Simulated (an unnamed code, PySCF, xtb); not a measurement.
Quantity: homolytic bond dissociation enthalpy at 298 K (no spin–orbit term), in kcal/mol, for 25 gas-phase cases. Each level is set beside frozen-core CCSD(T)/cc-pVTZ (unnamed code) at the same geometry; that level has limits of its own, so these are differences and not errors against nature. The cases were drawn at random from main-group species without core potentials whose T1 diagnostic is under 0.02 (0.04 for open shells) and whose DFT solution showed no instability where it was tested. HF, MP2 and DFT values come from PySCF or the unnamed code, semi-empirical ones (differences of heats of formation) from MOPAC, thermal terms from GFN2-xTB (xtb).

```json
[
 {"case": "F–B bond of `FB(F)F`, giving `F[B]F` and `[F]`", "reference level": "169.3", "PBE-D3(BJ)/def2-TZVP": "169.8"},
 {"case": "O–B bond of `OB(O)O`, giving `O[B]O` (H–O–B–O torsion -180°, O–B–O–H torsion 180°) and `[OH]`", "reference level": "142.8", "PBE-D3(BJ)/def2-TZVP": "141.0"},
 {"case": "C–Ga bond of `[CH3][Ga]([F])[F]`, giving `[CH3]` and `[F][Ga][F]`", "reference level": "80.9", "PBE-D3(BJ)/def2-TZVP": "76.1"},
 {"case": "F–B bond of `FB(Br)Br`, giving `Br[B]Br` and `[F]`", "reference level": "161.3", "PBE-D3(BJ)/def2-TZVP": "164.1"},
 {"case": "Ga–F bond of `[CH3][Ga]([CH3])[F]`, giving `[CH3][Ga][CH3]` and `[F]`", "reference level": "136.1", "PBE-D3(BJ)/def2-TZVP": "137.6"},
 {"case": "F–Ga bond of `[F][Ga]([F])[F]`, giving `[F]` and `[F][Ga][F]`", "reference level": "124.2", "PBE-D3(BJ)/def2-TZVP": "121.4"},
 {"case": "C–C bond of `CCC=O` (C–C–C–O torsion 126°), giving `[CH2]C=O` and `[CH3]`", "reference level": "80.9", "PBE-D3(BJ)/def2-TZVP": "80.4"},
 {"case": "Si–B bond of `[SiH3]B([SiH3])[SiH3]`, giving `[SiH3]` and `[SiH3][B][SiH3]`", "reference level": "79.2", "PBE-D3(BJ)/def2-TZVP": "79.6"},
 {"case": "N–Al bond of `[NH2][Al]([F])[F]`, giving `[F][Al][F]` and `[NH2]`", "reference level": "106.3", "PBE-D3(BJ)/def2-TZVP": "103.8"},
 {"case": "C–C bond of `O=CC=O` (O–C–C–O torsion 180°), giving `[CH]=O` and `[CH]=O`", "reference level": "70.6", "PBE-D3(BJ)/def2-TZVP": "69.8"},
 {"case": "C–S bond of `CSC=O` (C–S–C–O torsion 0°), giving `O=C[S]` and `[CH3]`", "reference level": "75.3", "PBE-D3(BJ)/def2-TZVP": "79.7"},
 {"case": "C–C bond of `CC=O`, giving `[CH3]` and `[CH]=O`", "reference level": "83.0", "PBE-D3(BJ)/def2-TZVP": "84.9"},
 {"case": "Cl–Ge bond of `[Cl][GeH]([Cl])[Cl]`, giving `[Cl]` and `[Cl][GeH][Cl]`", "reference level": "93.1", "PBE-D3(BJ)/def2-TZVP": "92.7"},
 {"case": "Br–B bond of `BrB(Br)Br`, giving `Br[B]Br` and `[Br]`", "reference level": "100.7", "PBE-D3(BJ)/def2-TZVP": "102.7"},
 {"case": "S–C bond of `CSC=O` (C–S–C–O torsion 0°), giving `C[S]` and `[CH]=O`", "reference level": "72.9", "PBE-D3(BJ)/def2-TZVP": "79.7"},
 {"case": "N–C bond of `NC=O`, giving `[CH]=O` and `[NH2]`", "reference level": "97.3", "PBE-D3(BJ)/def2-TZVP": "103.9"},
 {"case": "Cl–Ge bond of `[Cl][GeH2][Cl]`, giving `[Cl]` and `[Cl][GeH2]`", "reference level": "94.5", "PBE-D3(BJ)/def2-TZVP": "96.1"},
 {"case": "Cl–Ga bond of `[Cl][GaH][Cl]`, giving `[Cl]` and `[Cl][GaH]`", "reference level": "102.2", "PBE-D3(BJ)/def2-TZVP": "100.9"},
 {"case": "O–B bond of `OB(F)F` (H–O–B–F torsion 180°), giving `F[B]F` and `[OH]`", "reference level": "150.6", "PBE-D3(BJ)/def2-TZVP": "149.0"},
 {"case": "F–B bond of `FB(F)[SiH3]`, giving `F[B][SiH3]` and `[F]`", "reference level": "167.0", "PBE-D3(BJ)/def2-TZVP": "169.0"},
 {"case": "N–B bond of `NB(N)N`, giving `N[B]N` and `[NH2]`", "reference level": "121.3", "PBE-D3(BJ)/def2-TZVP": "120.4"},
 {"case": "Cl–Ge bond of `[Cl][Ge]([Cl])([Cl])[Cl]`, giving `[Cl]` and `[Cl][Ge]([Cl])[Cl]`", "reference level": "90.9", "PBE-D3(BJ)/def2-TZVP": "88.9"},
 {"case": "N–Al bond of `[NH2][Al]([NH2])[F]`, giving `[NH2]` and `[NH2][Al][F]`", "reference level": "105.3", "PBE-D3(BJ)/def2-TZVP": "103.4"},
 {"case": "B–F bond of `OB(O)F` (H–O–B–F torsion 0°, F–B–O–H torsion 180°), giving `O[B]O` (H–O–B–O torsion -180°, O–B–O–H torsion 180°) and `[F]`", "reference level": "167.5", "PBE-D3(BJ)/def2-TZVP": "167.8"},
 {"case": "C–C bond of `CCC=O` (C–C–C–O torsion 126°), giving `[CH2]C` and `[CH]=O`", "reference level": "81.5", "PBE-D3(BJ)/def2-TZVP": "81.1"}
]
```

```csv
level,cases,mean signed difference,mean absolute difference,largest
B3LYP-D3(BJ)/def2-TZVP,9,-3.47,3.47,-6.93
PBE-D3(BJ)/def2-TZVP,25,+0.35,2.10,+6.84
PBE0-D4/def2-TZVP,4,-2.52,2.52,-3.00
TPSSh-D3(BJ)/def2-TZVP,10,-3.01,3.29,-6.51
ωB97X-D3(BJ)/def2-TZVP,4,+4.75,4.75,+5.60
frozen-core MP2/cc-pVTZ,25,+5.69,5.69,+12.4
B3LYP/3-21G,25,+0.44,5.81,-17.6
B3LYP/6-311+G**,16,-5.01,5.01,-7.20
B3LYP/6-31G*,25,-3.21,3.89,-11.5
B3LYP/LANL2DZ,6,-17.4,17.4,-27.6
BP86/6-31G*,25,-0.88,3.57,-8.67
M06-2X/6-31G*,25,+2.02,3.70,+8.43
PBE/6-31G*,25,+0.95,3.84,+8.25
SVWN5/6-31G*,13,+19.0,19.0,+31.0
frozen-core MP2/6-31G*,24,+0.74,2.48,+4.60
HF/3-21G,24,-27.6,27.6,-43.0
HF/6-31G*,24,-28.8,28.8,-39.6
HF/STO-3G,16,-13.4,15.8,-73.2
HF/cc-pVTZ,25,-29.6,29.6,-39.4
```

PBE-D3(BJ)/def2-TZVP lies farthest off for S–C bond of `CSC=O` (C–S–C–O torsion 0°), giving `C[S]` and `[CH]=O` (+6.84 kcal/mol); N–C bond of `NC=O`, giving `[CH]=O` and `[NH2]` (+6.55 kcal/mol); C–Ga bond of `[CH3][Ga]([F])[F]`, giving `[CH3]` and `[F][Ga][F]` (-4.81 kcal/mol). It lies closest for B–F bond of `OB(O)F` (H–O–B–F torsion 0°, F–B–O–H torsion 180°), giving `O[B]O` (H–O–B–O torsion -180°, O–B–O–H torsion 180°) and `[F]` (+0.31 kcal/mol); Si–B bond of `[SiH3]B([SiH3])[SiH3]`, giving `[SiH3]` and `[SiH3][B][SiH3]` (+0.33 kcal/mol); Cl–Ge bond of `[Cl][GeH]([Cl])[Cl]`, giving `[Cl]` and `[Cl][GeH][Cl]` (-0.39 kcal/mol).
